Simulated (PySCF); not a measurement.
## A series of derivatives of COc1ccccc1

Parent skeleton `[CH3:1][O:2][c:3]1[cH:4][cH:5][cH:6][cH:7][cH:8]1`; one hydrogen on atom 6 is replaced by X. Hydrogens on one atom are averaged.

- shieldings: GIAO PBE0/pcSseg-1
- geometry: GFN2-xTB
- run in PySCF
- a single conformation, no relativistic terms, in vacuum, equivalent nuclei averaged

References, each an isolated molecule treated in the same way: ¹³C (σref 186.93), ¹H (σref 31.72) against TMS; H2O for ¹⁷O (σref 336.08).

Parent (X = H): C1 55.6, O2 104.9, C3 166.9, C4/C8 117.9, C5/C7 134.9, C6 125.2, H(C1) 3.92, H(C4)/H(C8) 7.02, H(C5)/H(C7) 7.58 ppm. Effects are Δδ = δ(X) − δ(H), positive for deshielding.

Question: Order these by the shift of C5/C7, most shielded first.
A. X = COCH3
B. X = isopropenyl
C. X = COOH
D. X = F
E. X = ethynyl
F. X = Cl

Answer: D (-13.1 ppm), B (-2.6 ppm), F (+0.6 ppm), A (+2.2 ppm), C (+4.5 ppm), E (+6.1 ppm).

Experimental scales use liquid or dissolved standards, which lie at an offset from isolated H2O (liquid H2O: subtract about 36 ppm).

Run times: 10 timed runs behind this (PBE0/pcSseg-1 NMR shielding; inputs of 16 to 23 atoms) needed 28 to 55 s of wall time each (median 45 s), on one thread of various Arm Neoverse and Intel Xeon processors (where recorded). Some hosts were shared with other jobs, which can slow a run.
